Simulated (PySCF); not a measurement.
Computed with core-valence-separated Tamm–Dancoff BHandHLYP/aug-pcX-1 (pcseg-1 on H) in PySCF, non-relativistic, gas phase, PBE0-D3(BJ)/def2-SVP geometry. Absolute energies from this functional tend to lie a few eV below measured edges; no shift was applied.

Main lines of an unknown, eV (oscillator strength): C K: 282.7 (0.056), 282.8 (0.065), 285.5 (0.009), 285.8 (0.019), 285.9 (0.008). Listed: the first five lines at most of each edge with a tenth or more of its strongest line's intensity; roots within 0.03 eV on the same or equivalent atoms are summed. Only the lowest roots were sought, and the top ones are left out.

Question: Which candidate gives them?
A. `C=CC1CC1` (ethenylcyclopropane)
B. `C1CC12CC2` (spiropentane)
C. `C1C[C@H]2C[C@@H]12` (bicyclo[2.1.0]pentane)
D. `C#CCCC` (1-pentyne)

Answer: A. 

- `C=CC1CC1`: C K: 282.7 (0.056), 282.8 (0.065), 285.5 (0.009), 285.8 (0.019), 285.9 (0.008). First C line listed at 282.7 eV, hole on the terminal =CH2 carbon (1s→π*).
- `C1C[C@H]2C[C@@H]12`: C K: 285.7 (0.025), 285.7 (0.011), 285.8 (0.027), 286.0 (0.045), 286.1 (0.021). First C line listed at 285.7 eV, hole on the four-membered-ring carbon.
- `C#CCCC`: C K: 283.6 (0.072), 283.7 (0.116), 283.7 (0.044), 285.8 (0.015), 286.0 (0.029). First C line listed at 283.6 eV, hole on the terminal alkyne carbon (1s→π*).
- `C1CC12CC2`: C K: 285.8 (0.038), 286.1 (0.091), 286.3 (0.088), 286.5 (0.054), 287.0 (0.010). First C line listed at 285.8 eV, hole on the three-membered-ring carbon.

One conformer each; other structures than these candidates weren't tested.

Conformer computed: `[CH2:1]=[CH:2][CH:3]1[CH2:4][CH2:5]1`: C1–C2–C3–C4 -145°.

Timing: 4 timed runs behind this (inputs of 13 atoms) took 31 to 34 s of wall time each, on one thread (processor not recorded).
